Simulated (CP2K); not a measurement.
# PO (SMILES O=[P]): PM3

What is the vertical doublet–quartet gap of PO at PM3? 

Program for the calculation: CP2K 2026.2.

11 further runs of the same task are left out: 7 that didn't finish, 4 set aside as unsound or not needed.

## (1) The structure to begin with

The species is PO (2 atoms), meant as a doublet with charge 0. SMILES: `O=[P]`. The coordinates come from a PBE0-D4/def2-TZVP relaxation.

Bond lengths: O1–P2 1.474 Å.

## (2) The energy at PM3

qs.inp

```
&GLOBAL
  PROJECT_NAME qs
  RUN_TYPE ENERGY
  PRINT_LEVEL MEDIUM
&END GLOBAL
&FORCE_EVAL
  METHOD QUICKSTEP
  &DFT
    MULTIPLICITY 2
    UKS T
    ! Quickstep
    &QS
      METHOD PM3
      EPS_DEFAULT 1.0E-10
      &SE
        &COULOMB
          CUTOFF [angstrom] 50
          RC_RANGE [angstrom] 0
        &END COULOMB
        &EXCHANGE
          CUTOFF [angstrom] 50
          RC_RANGE [angstrom] 0
        &END EXCHANGE
      &END SE
    &END QS
    &POISSON
      PERIODIC NONE
      POISSON_SOLVER ANALYTIC
    &END POISSON
    ! SCF settings
    &SCF
      SCF_GUESS ATOMIC
      EPS_SCF 1.0E-06
      MAX_SCF 100
      ADDED_MOS 2
      &DIAGONALIZATION
        ALGORITHM STANDARD
      &END DIAGONALIZATION
      &MIXING
        METHOD DIRECT_P_MIXING
        ALPHA 0.4
      &END MIXING
    &END SCF
    ! extra output
    &PRINT
      &MOMENTS
        PERIODIC F
        REFERENCE COM
        MAX_MOMENT 1
      &END MOMENTS
      &MO ON
        ENERGIES T
        OCCUPATION_NUMBERS T
        NDIGITS 6
        &EACH
          QS_SCF 0
        &END EACH
        ADD_LAST NUMERIC
      &END MO
      &HIRSHFELD OFF
      &END HIRSHFELD
    &END PRINT
  &END DFT
  ! atoms, cell and kinds
  &SUBSYS
    ! box in angstrom
    &CELL
      ABC 12 12 13.5
      PERIODIC NONE
    &END CELL
    &COORD
      O      6.000000     6.000000     6.013005
      P      6.000000     6.000000     7.486995
    &END COORD
  &END SUBSYS
&END FORCE_EVAL
```

On the command line:

```console
$ OMP_NUM_THREADS=1 cp2k.psmp -i qs.inp -o qs.out
```

The program printed:

```text
CP2K| version string:                                       CP2K version 2026.2
 CP2K| Input file name                                                    qs.inp

 GLOBAL| Basis set file name                                           BASIS_SET
 GLOBAL| Potential file name                                           POTENTIAL
 GLOBAL| Coordinate file name                                      __STD_INPUT__
 GLOBAL| Method name                                                        CP2K
 GLOBAL| Project name                                                         qs
 GLOBAL| Run type                                                         ENERGY
 GLOBAL| FFT library                                                       FFTW3
 GLOBAL| Diagonalization library                                       ScaLAPACK
 GLOBAL| Global print level                                               MEDIUM
 GLOBAL| Total number of message passing processes                             1
 GLOBAL| Number of threads for this process                                    1
 GLOBAL| CPU model name                                                  UNKNOWN

 CELL| Volume [angstrom^3]:                                          1944.000000
 CELL| Vector a [angstrom]:      12.000     0.000     0.000   |a| =    12.000000
 CELL| Vector b [angstrom]:       0.000    12.000     0.000   |b| =    12.000000
 CELL| Vector c [angstrom]:       0.000     0.000    13.500   |c| =    13.500000
 CELL| Angle (b,c), alpha [degree]:                                    90.000000
 CELL| Angle (a,c), beta  [degree]:                                    90.000000
 CELL| Angle (a,b), gamma [degree]:                                    90.000000
 CELL| Numerically orthorhombic:                                             YES
 CELL| Periodicity                                                          NONE

 GENERATE|  Preliminary Number of Bonds generated:                             0
 GENERATE|  Achieved consistency in connectivity generation.

                                   2008 - 2015

 SEMIEMPIRICAL|                             Coulomb Integral cutoff/taper values
 SEMIEMPIRICAL| Cutoff [a.u.]                                             94.486
 SEMIEMPIRICAL| Taper  [a.u.]                                             94.486
 SEMIEMPIRICAL| Range  [a.u.]                                              0.000

 SEMIEMPIRICAL|                            Exchange Integral cutoff/taper values
 SEMIEMPIRICAL| Cutoff [a.u.]                                             94.486
 SEMIEMPIRICAL| Taper  [a.u.]                                             94.486
 SEMIEMPIRICAL| Range  [a.u.]                                              0.000

 ATOMIC KIND INFORMATION

  1. Atomic kind: O                                     Number of atoms:       1

     Orbital Basis Set                                             Oxygen_STO-6G

       Number of orbital shell sets:                                           2
       Number of orbital shells:                                               2
       Number of primitive Cartesian functions:                               12
       Number of Cartesian basis functions:                                    4
       Number of spherical basis functions:                                    4
       Norm type:                                                              2

     AE Potential information for                                         Oxygen
       Gaussian exponent of the core charge distribution:               3.753049
       Electronic configuration (s p d ...):                       2   4   0   0

  2. Atomic kind: P                                     Number of atoms:       1

     Orbital Basis Set                                         Phosphorus_STO-6G

       Number of orbital shell sets:                                           2
       Number of orbital shells:                                               2
       Number of primitive Cartesian functions:                               12
       Number of Cartesian basis functions:                                    4
       Number of spherical basis functions:                                    4
       Norm type:                                                              2

     AE Potential information for                                     Phosphorus
       Gaussian exponent of the core charge distribution:               1.779993
       Electronic configuration (s p d ...):                       2   3   0   0

 MOLECULE KIND INFORMATION

 All atoms are their own molecule, skipping detailed information

 TOTAL NUMBERS AND MAXIMUM NUMBERS

  Total number of            - Atomic kinds:                                   2
                             - Atoms:                                          2
                             - Shell sets:                                     4
                             - Shells:                                         4
                             - Primitive Cartesian functions:                 24
                             - Cartesian basis functions:                      8
                             - Spherical basis functions:                      8

  Maximum angular momentum of the orbital basis functions:                     1

 MODULE QUICKSTEP: ATOMIC COORDINATES IN ANGSTROM

   Atom Kind Element         X             Y             Z       Z(eff)     Mass
      1    1 O     8      6.000000      6.000000      6.013005   6.0000  15.9994
      2    2 P    15      6.000000      6.000000      7.486995   5.0000  30.9738

 SCF PARAMETERS         Density guess:                                    ATOMIC
                        --------------------------------------------------------
                        max_scf:                                             100
                        max_scf_history:                                       0
                        max_diis:                                              4
                        --------------------------------------------------------
                        eps_scf:                                        1.00E-06
                        eps_scf_history:                                0.00E+00
                        eps_diis:                                       1.00E-01
                        eps_eigval:                                     1.00E-05
                        --------------------------------------------------------
                        level_shift [a.u.]:                             0.000000
                        added MOs                                         2    2
                        --------------------------------------------------------
                        Mixing method:                           DIRECT_P_MIXING
                        --------------------------------------------------------
                        No outer SCF

 PW_GRID| Information for grid number                                          1
 PW_GRID| Cutoff [a.u.]                                                      1.0
 PW_GRID| spherical cutoff:                                                   NO
 PW_GRID|   Bounds   1             -6       5                Points:          12
 PW_GRID|   Bounds   2             -6       5                Points:          12
 PW_GRID|   Bounds   3             -6       5                Points:          12
 PW_GRID| Volume element (a.u.^3)   7.592         Volume (a.u.^3)     13118.7624
 PW_GRID| Grid span                                                    FULLSPACE

 POISSON| Solver                                                        ANALYTIC
 POISSON| Periodicity                                                       NONE

 Extrapolation method: initial_guess

 Spin 1

 Number of electrons:                                                          6
 Number of occupied orbitals:                                                  6
 Number of molecular orbitals:                                                 8

 Spin 2

 Number of electrons:                                                          5
 Number of occupied orbitals:                                                  5
 Number of molecular orbitals:                                                 7

 Number of orbital functions:                                                  8
 Number of independent orbital functions:                                      8

 SCF WAVEFUNCTION OPTIMIZATION

  Step     Update method      Time    Convergence         Total energy    Change
  ------------------------------------------------------------------------------
     1 P_Mix/Diag. 0.40E+00    0.0     0.49805365       -13.4249164358 -1.34E+01
     2 P_Mix/Diag. 0.40E+00    0.0     0.27230310       -14.0471451402 -6.22E-01
     3 P_Mix/Diag. 0.40E+00    0.0     0.18958133       -14.4730426071 -4.26E-01
     4 P_Mix/Diag. 0.40E+00    0.0     0.12402946       -14.7532771489 -2.80E-01
     5 P_Mix/Diag. 0.40E+00    0.0     0.07894380       -14.9315414858 -1.78E-01
     6 DIIS/Diag.  0.34E-02    0.0     0.05252031       -15.0424562385 -1.11E-01
     7 DIIS/Diag.  0.85E-03    0.0     0.00471451       -15.2149791549 -1.73E-01
     8 DIIS/Diag.  0.29E-02    0.0     0.00388106       -15.2149231395  5.60E-05
     9 DIIS/Diag.  0.17E-02    0.0     0.00338955       -15.2149601824 -3.70E-05
    10 DIIS/Diag.  0.35E-03    0.0     0.00077784       -15.2149841893 -2.40E-05
    11 DIIS/Diag.  0.36E-04    0.0     0.00007672       -15.2149850106 -8.21E-07
    12 DIIS/Diag.  0.26E-04    0.0     0.00017584       -15.2149850250 -1.45E-08
    13 DIIS/Diag.  0.87E-05    0.0     0.00004844       -15.2149850414 -1.63E-08
    14 DIIS/Diag.  0.39E-05    0.0     0.00002300       -15.2149850426 -1.19E-09
    15 DIIS/Diag.  0.10E-05    0.0     0.00000784       -15.2149850428 -2.42E-10
    16 DIIS/Diag.  0.37E-06    0.0     0.00000073       -15.2149850428 -2.41E-11

  *** SCF run converged in    16 steps ***

  Core-core repulsion energy [eV]:                            222.24505635173060
  Core Hamiltonian energy [eV]:                              -669.06747242154813
  Two-electron integral energy [eV]:                           65.60323539567997
  Electronic energy [eV]:                                    -636.26585472370812

  Total energy [eV]:                                         -414.02079837197743

  Atomic reference energy [eV]:                               413.16112807749829
  Heat of formation [kcal/mol]:                               -19.82446951618876

 MO| ALPHA EIGENVALUES AND OCCUPATION NUMBERS
 MO|
 MO|  Index      Eigenvalue [a.u.]        Eigenvalue [eV]             Occupation
 MO|      1              -1.293596             -35.200529               1.000000
 MO|      2              -0.754527             -20.531723               1.000000
 MO|      3              -0.525821             -14.308305               1.000000
 MO|      4              -0.488124             -13.282521               1.000000
 MO|      5              -0.438014             -11.918964               1.000000
 MO|      6              -0.277102              -7.540331               1.000000
 MO|      7              -0.041949              -1.141494               0.000000
 MO|      8               0.083288               2.266383               0.000000
 MO| Sum:                                                               6.000000
 MO| E(Fermi):           -0.277102 a.u.         -7.540331 eV
 MO| Band gap:            0.235153 a.u.          6.398837 eV

 MO| BETA EIGENVALUES AND OCCUPATION NUMBERS
 MO|
 MO|  Index      Eigenvalue [a.u.]        Eigenvalue [eV]             Occupation
 MO|      1              -1.287775             -35.042143               1.000000
 MO|      2              -0.725916             -19.753184               1.000000
 MO|      3              -0.482409             -13.127010               1.000000
 MO|      4              -0.468538             -12.749565               1.000000
 MO|      5              -0.423349             -11.519923               1.000000
 MO|      6              -0.034421              -0.936636               0.000000
 MO|      7              -0.019805              -0.538932               0.000000
 MO| Sum:                                                               5.000000
 MO| E(Fermi):           -0.423349 a.u.        -11.519923 eV
 MO| Band gap:            0.388929 a.u.         10.583287 eV

 POPULATION ANALYSIS

 # Atom  Element  Kind  Atomic population (alpha,beta)   Net charge  Spin moment
      1     O        1           3.378698     3.102294    -0.480992     0.276404
      2     P        2           2.621302     1.897706     0.480992     0.723596
 # Total charge and spin         6.000000     5.000000     0.000000

 SE_DIPOLE| Dipole type                                             non-periodic
 SE_DIPOLE| Moment [a.u.]           0.00000000      -0.00000000      -0.80152924
 SE_DIPOLE| Moment [Debye]          0.00000000      -0.00000000      -2.03728391
 SE_DIPOLE| Derivative [a.u.]       0.00000000       0.00000000       0.00000000

 ENERGY| Total FORCE_EVAL ( QS ) energy [hartree]            -15.214985042821462

 MEMORY| Estimated peak process memory [MiB]                                 138

 -------------------------------------------------------------------------------
 ----                             MULTIGRID INFO                            ----
 -------------------------------------------------------------------------------
 total grid count     :           600              cutoff [a.u.]            1.00

 -------------------------------------------------------------------------------
 -                                                                             -
 -                                T I M I N G                                  -
 -                                                                             -
 -------------------------------------------------------------------------------
 SUBROUTINE                       CALLS  ASD         SELF TIME        TOTAL TIME
                                MAXIMUM       AVERAGE  MAXIMUM  AVERAGE  MAXIMUM
 CP2K                                 1  1.0    0.003    0.003    0.041    0.041
 qs_energies                          1  2.0    0.000    0.000    0.034    0.034
 scf_env_do_scf                       1  3.0    0.000    0.000    0.033    0.033
 scf_env_do_scf_inner_loop           16  4.0    0.001    0.001    0.033    0.033
 qs_scf_new_mos                      16  5.0    0.000    0.000    0.024    0.024
 calculate_dm_sparse                 32  6.0    0.000    0.000    0.017    0.017
 cp_dbcsr_plus_fm_fm_t               32  7.0    0.000    0.000    0.017    0.017
 dbcsr_multiply_generic              32  8.0    0.001    0.001    0.013    0.013
 make_m2s                            64  9.0    0.000    0.000    0.007    0.007
 qs_ks_update_qs_env                 16  5.0    0.000    0.000    0.006    0.006
 rebuild_ks_matrix                   16  6.0    0.000    0.000    0.006    0.006
 build_se_fock_matrix                16  7.0    0.000    0.000    0.006    0.006
 build_fock_matrix_coulomb           16  8.0    0.000    0.000    0.005    0.005
 dbcsr_finalize                     563 10.2    0.001    0.001    0.004    0.004
 copy_fm_to_dbcsr                    64  8.0    0.000    0.000    0.003    0.003
 -------------------------------------------------------------------------------

 -------------------------------------------------------------------------------
```

Run time: 0.28 s. Hardware: 1 thread of Arm Neoverse V1, shared host.

(Continued in part 2 of 2.)
